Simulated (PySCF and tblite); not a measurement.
Results of a calculation; reference values are marked as such.
Stationary points of C3H4O2 at GFN2-xTB, in Å:

Structure A

```
 1 O    -2.344   -0.176   -0.779
 2 C    -1.284    0.153   -0.307
 3 C    -0.072   -0.638   -0.341
 4 C     1.107   -0.267    0.189
 5 O     1.398    0.861    0.831
 6 H    -1.193    1.139    0.205
 7 H    -0.144   -1.594   -0.833
 8 H     1.974   -0.913    0.125
 9 H     0.626    1.444    0.892
```

Structure B

```
 1 O    -1.185    1.335   -0.123
 2 C    -1.253    0.113   -0.072
 3 C    -0.115   -0.756    0.025
 4 C     1.134   -0.226    0.065
 5 O     1.395    1.057    0.021
 6 H    -2.236   -0.385   -0.099
 7 H    -0.264   -1.820    0.065
 8 H     2.019   -0.850    0.138
 9 H     0.520    1.537   -0.045
```

Structure C

```
 1 O    -1.802    0.674   -1.132
 2 C    -1.324    0.126   -0.180
 3 C    -0.091   -0.700   -0.176
 4 C     1.123   -0.257    0.128
 5 O     1.461    1.004    0.461
 6 H    -1.815    0.195    0.818
 7 H    -0.237   -1.732   -0.453
 8 H     1.988   -0.905    0.134
 9 H     0.697    1.593    0.400
```

Geometries: GFN2-xTB; energies: PBE0/pcSseg-2 + D3(BJ); zero-point and thermal terms from GFN2-xTB harmonic modes (soft modes blended into free rotors).

**Question.** Which structure is a saddle point, and along which motion?

**Answer.** C: one imaginary mode (222i cm⁻¹ at GFN2-xTB, mostly on H6, O1, C2), along the rotation about the C2–C3 bond (torsion O1–C2–C3–C4 from 0° to 180°, rising).

**Question.** Give their symmetry and energies above the lowest.

**Answer.** A Cs, 10.3 kcal/mol; B Cs, 0.0 kcal/mol; C C1, 19.8 kcal/mol.

Time and hardware: the run behind this (9 atoms in its input) took 67 s of wall time on one thread of Intel Xeon Platinum 8488C, with a peak memory of 0.84 GiB. The host was shared, so the time is rough.
